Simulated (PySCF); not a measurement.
# Highest orbital energy against ionisation energy along the noble gases

Calculated with PySCF 2.14, no spin-orbit coupling. Each cell gives −ε(HOMO) / ΔSCF in eV; NIST values include spin-orbit coupling, (s) semi-empirical, (t) theoretical.

```json
{"species": "He (ANO-RCC-VTZP, spin-free X2C)", "UHF": "24.991 / 23.467", "LDA": "15.453 / 24.319", "PBE": "15.694 / 24.481", "PBE0": "18.190 / 24.465", "r2SCAN": "16.517 / 24.640", "NIST (lowest levels)": "24.587"}
{"species": "Ne (ANO-RCC-VTZP, spin-free X2C)", "UHF": "23.085 / 19.656", "LDA": "13.382 / 22.184", "PBE": "13.117 / 21.613", "PBE0": "15.844 / 21.424", "r2SCAN": "13.837 / 21.475", "NIST (lowest levels)": "21.565"}
{"species": "Ar (ANO-RCC-VTZP, spin-free X2C)", "UHF": "16.045 / 14.543", "LDA": "10.390 / 16.015", "PBE": "10.233 / 15.700", "PBE0": "11.942 / 15.712", "r2SCAN": "10.693 / 15.752", "NIST (lowest levels)": "15.760"}
{"species": "Kr (ANO-RCC-VTZP, spin-free X2C)", "UHF": "14.227 / 13.046", "LDA": "9.417 / 14.365", "PBE": "9.246 / 14.045", "PBE0": "10.742 / 14.086", "r2SCAN": "9.669 / 14.168", "NIST (lowest levels)": "14.000"}
{"species": "Xe (ANO-RCC-VTZP, spin-free X2C)", "UHF": "12.404 / 11.476", "LDA": "8.380 / 12.664", "PBE": "8.235 / 12.374", "PBE0": "9.534 / 12.438", "r2SCAN": "8.601 / 12.468", "NIST (lowest levels)": "12.130"}
{"species": "Rn (ANO-RCC-VTZP, spin-free X2C)", "UHF": "11.641 / 10.790", "LDA": "7.931 / 11.972", "PBE": "7.739 / 11.647", "PBE0": "8.960 / 11.707", "r2SCAN": "8.112 / 11.721", "NIST (lowest levels)": "10.748"}
```

Problem. How far is −ε(HOMO) from ΔSCF on average for each method, and why?

Solution. UHF 1.57 eV; LDA -6.09 eV; PBE -5.93 eV; PBE0 -4.10 eV; r2SCAN -5.47 eV. Hartree-Fock orbital energies lack relaxation and so exceed the ΔSCF value; semilocal functionals have convex E(N) from self-interaction, so their HOMO lies far too high; exact exchange moves hybrids part of the way back.
